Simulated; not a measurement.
**Volume per atom (Å³) in related cells**

A. TiSi2 (Cmcm)
B. TiSi2 (Fddd)

Computed with an electronic-structure code (plane waves, PAW), its PAW set soft_1. Each column's cells are at rest at that level. The structures are the rest points that the relaxations reached, not proven lowest.

| system | PBE | r2SCAN (own geometry) |
|---|---|---|
| A | 14.35 | 14.17 |
| B | 14.18 | 13.98 |

With PBE the value of A exceeds that of B by 0.17 Å³. With r2SCAN (own geometry) the value of A exceeds that of B by 0.19 Å³.

The program is a quantum-chemistry and plane-wave code.
